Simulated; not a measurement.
System: rock-salt HfN. Method: r²SCAN (PAW).

Settings: plane-wave cutoff 600 eV, 24×24×24 k mesh, Fermi–Dirac smearing of a width set by the program, scalar-relativistic PAW data made under PBE.

Computed at the level's own relaxed cell.

Hill averages of the elastic tensor: K = 281.9 GPa, G = 165.2 GPa. Volume 11.584 Å³/atom, mean atomic mass 96.248 u.

Task: Work out the density, the sound velocities of a polycrystal and the elastic Debye temperature, and Pugh's ratio at this level.

Result: ρ = 1.66054 × 96.248/11.584 = 13.797 g/cm³. v_l = √[(K + 4G/3)/ρ] = 6.033 km/s and v_t = √(G/ρ) = 3.460 km/s. The mean follows from 3/v_m³ = 1/v_l³ + 2/v_t³: v_m = 3.843 km/s. Θ_D = (ħ/k_B) v_m (6π²/V)^(1/3) = 76.38 K Å s/km × 3.843 × 1.7227 Å⁻¹ = 506 K, counting all atoms of the cell. K/G = 1.71, to be set beside Pugh's rough bound of 1.75 between brittle and ductile metals.
